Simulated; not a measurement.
# Calibrating wB97M-V/6-31G* (spherical functions) on carbon molecules

The atomisation enthalpy at 298 K in kJ/mol of 8 carbon molecules: x at wB97M-V/6-31G* (spherical functions), y from tabulated heats of molecules and atoms (Active Thermochemical Tables, CRC Handbook of Chemistry and Physics). Shapes, held fixed at every level: PBE0-D4/def2-TZVP. Flexible molecules stand in one conformer, not always the lowest. Computed values hold a harmonic thermal term (B3LYP/6-31G*, PBE/def2-SVP, PBE0-D4/def2-TZVP) and the atoms' spin-orbit lowering. Programs: an electronic-structure code.

| molecule | x (kJ/mol) | y (kJ/mol) |
| --- | --- | --- |
| C3H7Cl (1-chloropropane) | 3982 | 3930 |
| C4H6 (1,3-butadiene) | 4101 | 4065 |
| C3H7F (1-fluoropropane) | 4104 | 4042 |
| C4H8 (cyclobutane) | 4657 | 4584 |
| C4H8 (1-butene) | 4663 | 4612 |
| C4H8 (isobutene) | 4679 | ? |
| C4H9Cl (1-chlorobutane) | 5174 | 5105 |
| C5H8 (2,3-pentadiene) | 5253 | 5195 |

**Question.** Fit y = c + s·x to the known rows and predict y for C4H8 (isobutene).

**Answer.** 
1. Means of the 7 rows: x = 4562.00, y = 4504.7.
2. Σ(Δx)² = 1629936, Σ(Δx·Δy) = 1610696, so the slope is 1610696/1629936 = 0.9882.
3. Intercept: 4504.7 − (0.9882) × 4562.00 = -3.5. The largest residual of the fit is 16.
4. C4H8 (isobutene): -3.5 + 0.9882 × 4679 = 4620 kJ/mol.

The tabulated heats give 4629 kJ/mol, so the prediction is off by -9 kJ/mol, within the largest residual. Uncorrected, wB97M-V/6-31G* (spherical functions) misses C4H8 (isobutene) by +50 kJ/mol, and the other rows by 57 on average. The line overshoots: the miss goes from +50 to -9. Left out in turn, the other rows are missed by 12 kJ/mol on average, so much of the error is systematic among these molecules. The heats of C3H7Cl (1-chloropropane), C3H7F (1-fluoropropane), C4H9Cl (1-chlorobutane) come from older tables and can be uncertain by 10 kJ/mol or more.

Cost: 45 timed runs behind this took 0.24 s to 8.6 min of wall time each (median 46 s), on 1 to 4 threads of various Arm Neoverse and Intel Xeon processors (where recorded). Launch command of the longest: `dft run in.yaml --threads 1 --pin off --max-ram 3480MiB --events-out events.jsonl --progress --plain --runs-dir runs`. Some hosts were shared, and the program was a development build.
